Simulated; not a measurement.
Job for the program: R-wB97M-V/def2-TZVPPD on CH3F (SMILES CF). Files ending in .json are basis or fitting sets from the Basis Set Exchange.

Input:
```yaml
crystal:
  periodic: [false, false, false]
  atoms:
    - {symbol: C, position_ang: [0.22792503, -0.58473639, 3.76126702]}
    - {symbol: F, position_ang: [-0.45893002, 0.61283966, 3.59416859]}
    - {symbol: H, position_ang: [-0.45003108, -1.41102172, 3.54468791]}
    - {symbol: H, position_ang: [1.07295219, -0.60354392, 3.07270244]}
    - {symbol: H, position_ang: [0.57870479, -0.64483679, 4.79220424]}
basis:
  gaussian:
    orbitals: def2-TZVPPD.json
hamiltonian:
  xc: {name: wB97M-V}
scf: {lower_state_search: off}
```

Program output:

```
WARN dft: RAYON_NUM_THREADS=1 ignored (pool sized by the plan → 1); use --threads N
Functional definition: wB97M-V
these checks for a lower state are left out or cut short: stability, starts, cluster_reference, orbital_swaps, neighbouring_geometries, increment
integrals: 0.04 GiB planned
548 factors; their error is unknown
integrals: 0.07 GiB planned
177 factors; integrals over basis functions are off by at most 2.7e-5 eV
mean field: 0.45 GiB planned
mean field evaluation 1: about -3801.6813 eV, gradient 2.5e1 eV
mean field evaluation 2: about -3802.1715 eV, gradient 2.1e1 eV
mean field evaluation 4: about -3802.7766 eV, gradient 1.0e0 eV
mean field evaluation 8: about -3802.7734 eV, gradient 4.5e-1 eV
mean field evaluation 16: about -3802.7736 eV, gradient 3.4e-6 eV
mean field -3802.77360972 eV, -139.7493525449 hartree, gradient 3.4e-6 eV, S^2 0.000000; 0 other end points of the search recorded, 0 dependent functions left out
reference -3802.77365617 eV, -139.7493542519 hartree; 9, 9 occupied and 119, 119 virtual orbitals, 548 factors
Total energy: -3802.77365617 eV, -139.7493542519 hartree
Checks for a lower state left out: stability, starts, cluster_reference, orbital_swaps, neighbouring_geometries, increment
```

The calculation finished and met its thresholds.

Cost: around 2.1 core-seconds (rough).
